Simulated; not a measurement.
## Wurtzite CdSe: surface energy of the (10-10) face (lowest termination tried) by level of theory

No measured value is used here.

```tsv
level (code)	value (J/m²)
PBE	0.24
PBEsol	0.30
r²SCAN	(withheld)
```

Task: What belongs in the gaps?

Result: 
- r²SCAN, value (J/m²): 0.33

Computed faces are unreconstructed. Each level is taken at its own relaxed cell. The program's density-functional and Hartree–Fock values are scalar-relativistic unless marked +SOC, with PAW data made under PBE.
